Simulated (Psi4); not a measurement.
# C4H8 (1-butene): CCSD(T)/6-31G(d) (spherical functions)

What is the vertical singlet–triplet gap of C4H8 (1-butene) at CCSD(T)/6-31G* (spherical functions)? 

The calculation is run with Psi4 1.11.

### 1 The molecule

C4H8 has 12 atoms, charge 0, and is taken as a singlet. SMILES: `C=CCC`. Geometry: relaxed at PBE0-D4/def2-TZVP. This is one conformer, not always the lowest.

Bond lengths: C1–C2 1.325 Å, C2–C3 1.492 Å, C3–C4 1.525 Å, C1–H5 1.086 Å, C1–H6 1.084 Å, C2–H7 1.090 Å, C3–H8 1.094 Å, C3–H9 1.097 Å, C4–H10 1.093 Å, C4–H11 1.092 Å, C4–H12 1.092 Å. Some angles: C1–C2–C3 125.3°, C2–C3–C4 112.5°, C1–C2–H7 118.9°, C3–C2–H7 115.8°, C2–C1–H5 121.3°, C2–C1–H6 121.7°, C2–C3–H8 109.5°, C2–C3–H9 109.0°, C4–C3–H8 110.2°, C4–C3–H9 108.9°.

### 2 A single-point energy at CCSD(T)/6-31G(d) (spherical functions)

c4h8.py reads:

```python
import psi4

psi4.set_memory(1600000000)
psi4.set_num_threads(1)
psi4.set_output_file('run.log', False)

mol = psi4.geometry("""
0 1
C     -0.19426385     3.59992827     1.05975841
C      0.61926325     1.68128933    -0.32937926
C     -0.84281785    -0.66612846    -0.87966751
C      0.48792729    -3.03905755     0.06840809
H     -2.06528168     3.58896786     1.90314318
H      0.96924053     5.25022609     1.40274370
H      2.51333575     1.76708290    -1.13326876
H     -2.72555199    -0.51929674    -0.03703863
H     -1.12060759    -0.82562134    -2.92794166
H      2.36820478    -3.22122715    -0.76817367
H      0.71847387    -2.98387755     2.11894990
H     -0.58260256    -4.73697648    -0.41347208
units bohr
symmetry c1
no_reorient
no_com
""")

psi4.set_options(dict(basis='6-31G*', puream=True, e_convergence=1e-09, d_convergence=1e-08, scf_type='pk', num_frozen_docc=4))

energy_value, wavefunction = psi4.energy("ccsd(t)", return_wfn=True)
print('E =', round(energy_value, 9))
```

Launch:

```
python c4h8.py
```

run.log, cut to the lines that bear on the results:

```text
[...]
  Running in c1 symmetry.
[...]
  Nuclear repulsion =  117.580101145609092
[...]
  Multiplicity = 1
[...]
  Nalpha       = 16
  Nbeta        = 16
[...]
    Number of basis functions: 72
[...]
   @RHF iter   1:  -156.00861681686007   -7.83187e-01   5.14085e-03 DIIS/ADIIS
[...]
   @RHF iter  11:  -156.10479761761908   -8.75389e-12   7.53623e-09 DIIS
[...]
    Orbital Energies [Eh]
    ---------------------
    Doubly Occupied:
       1A    -11.225262     2A    -11.220551     3A    -11.213090
       4A    -11.211337     5A     -1.079399     6A     -0.986965
       7A     -0.853409     8A     -0.751181     9A     -0.640002
      10A     -0.604255    11A     -0.583263    12A     -0.531970
      13A     -0.516676    14A     -0.483555    15A     -0.472296
      16A     -0.354835
[...]
  @RHF Final Energy:  -156.10479761761908
   => Energetics <=
    Nuclear Repulsion Energy =            117.5801011456090919
    One-Electron Energy =                -441.9137066818016706
    Two-Electron Energy =                 168.2288079185734944
    Total Energy =                       -156.1047976176190843
[...]
 Multipole Moments:
 ------------------------------------------------------------------------------------
     Multipole            Electronic (a.u.)      Nuclear  (a.u.)        Total (a.u.)
 ------------------------------------------------------------------------------------
 L = 1.  Multiply by 2.5417464519 to convert [e a0] to [Debye]
 Dipole X            :         -0.4924866            0.4958642            0.0033776
 Dipole Y            :         -7.8803878            7.7754671           -0.1049207
 Dipole Z            :          0.2887768           -0.3403396           -0.0515629
 Magnitude           :                                                    0.1169551
[...]
      * MP2 total energy                      = -156.615414979883838
[...]
      * CCSD total energy                     = -156.666161654376396
[...]
      * CCSD(T) total energy                  = -156.683532003658797
```

Standard output:

```text
E = -156.683532004
```

Run time: 15 s. Hardware: 1 thread of Intel Xeon Platinum 8488C (Sapphire Rapids), shared host; peak memory 0.39 GiB.

### 3 The triplet

c4h8.dat reads:

```
memory 1600 MB

molecule m {
  0 3
  C     -0.102800     1.905000     0.560800
  C      0.327700     0.889700    -0.174300
  C     -0.446000    -0.352500    -0.465500
  C      0.258200    -1.608200     0.036200
  H     -1.092900     1.899200     1.007100
  H      0.512900     2.778300     0.742300
  H      1.330000     0.935100    -0.599700
  H     -1.442300    -0.274800    -0.019600
  H     -0.593000    -0.436900    -1.549400
  H      1.253200    -1.704600    -0.406500
  H      0.380200    -1.579000     1.121300
  H     -0.308300    -2.506700    -0.218800
  units angstrom
  symmetry c1
  no_reorient
  no_com
}

set {
  basis 6-31G*
  reference uhf
  puream true
  e_convergence 1e-09
  d_convergence 1e-08
  scf_type pk
  num_frozen_docc 4
  maxiter 200
}

energy('ccsd(t)')
```

Launch:

```
psi4 -n 1 c4h8.dat c4h8.out
```

c4h8.out, cut to the lines that bear on the results:

```text
[...]
  Running in c1 symmetry.
[...]
  Nuclear repulsion =  117.580101092831953
[...]
  Multiplicity = 3
[...]
  Nalpha       = 17
  Nbeta        = 15
[...]
    Number of basis functions: 72
[...]
   @UHF iter   1:  -155.82665813719811   -6.01229e-01   5.41896e-03 ADIIS/DIIS
[...]
   @UHF iter  15:  -155.97463412303989   -3.26850e-12   7.61636e-09 DIIS
[...]
   @S^2 Observed:                2.021277938E+00
[...]
    Orbital Energies [Eh]
    ---------------------
    Alpha Occupied:
       1A    -11.216176     2A    -11.213513     3A    -11.209016
       4A    -11.207974     5A     -1.113513     6A     -1.007832
       7A     -0.864195     8A     -0.773902     9A     -0.649502
      10A     -0.609941    11A     -0.596040    12A     -0.546351
      13A     -0.529269    14A     -0.487739    15A     -0.473972
      16A     -0.470236    17A     -0.222015
    Alpha Virtual:
      18A      0.246861    19A      0.269223    20A      0.275106
      21A      0.308049    22A      0.331282    23A      0.331671
      24A      0.333479    25A      0.351850    26A      0.404425
[...]
  @UHF Final Energy:  -155.97463412303989
   => Energetics <=
    Nuclear Repulsion Energy =            117.5801010928319528
    One-Electron Energy =                -441.7807276101142975
    Two-Electron Energy =                 168.2259923942424393
    Total Energy =                       -155.9746341230398912
  UHF NO Occupations:
  HONO-2 :   15  A 1.9955417
  HONO-1 :   16  A 1.0000000
[...]
 Multipole Moments:
 ------------------------------------------------------------------------------------
     Multipole            Electronic (a.u.)      Nuclear  (a.u.)        Total (a.u.)
 ------------------------------------------------------------------------------------
 L = 1.  Multiply by 2.5417464519 to convert [e a0] to [Debye]
 Dipole X            :         -0.4923461            0.4958641            0.0035180
 Dipole Y            :         -7.7895423            7.7754671           -0.0140752
 Dipole Z            :          0.3219550           -0.3403397           -0.0183846
 Magnitude           :                                                    0.0234197
[...]
      * MP2 total energy                      = -156.440048251624034
[...]
      * CCSD total energy                     = -156.497963891237390
[...]
      * CCSD(T) total energy                     = -156.511105154624005
[...]
```

It took 50 s on 1 thread of Intel Xeon Platinum 8488C (Sapphire Rapids), shared host; peak memory 0.4 GiB.

### 4 Outcome

Level: CCSD(T)/6-31G* (spherical functions), 4 core orbitals frozen.

```
                                                           quantity          value
                                              singlet: total energy  -156.68353 Eh
                       singlet: HOMO energy (Hartree–Fock orbitals)       -9.66 eV
                       singlet: LUMO energy (Hartree–Fock orbitals)        5.07 eV
                     singlet: HOMO–LUMO gap (Hartree–Fock orbitals)       14.73 eV
               singlet: correlation energy (4 core orbitals frozen)     -578.7 mEh
                                            singlet: (T) correction     -17.37 mEh
                                             singlet: T1 diagnostic          0.009
                                              triplet: total energy  -156.51111 Eh
triplet: HOMO energy (Hartree–Fock orbitals) (highest over α and β)       -6.04 eV
 triplet: LUMO energy (Hartree–Fock orbitals) (lowest over α and β)        1.84 eV
               triplet: correlation energy (4 core orbitals frozen)     -536.5 mEh
                                            triplet: (T) correction     -13.14 mEh
                         triplet: ⟨S²⟩ of the reference determinant          2.021
                                             triplet: T1 diagnostic          0.015
                   vertical energy of the triplet above the singlet       4.692 eV
```

What this shows: At this shape the triplet lies 4.69 eV (453 kJ/mol) above the singlet. The triples (singlet) make up 3.0 % of the correlation energy. The triples (triplet) make up 2.4 % of the correlation energy.
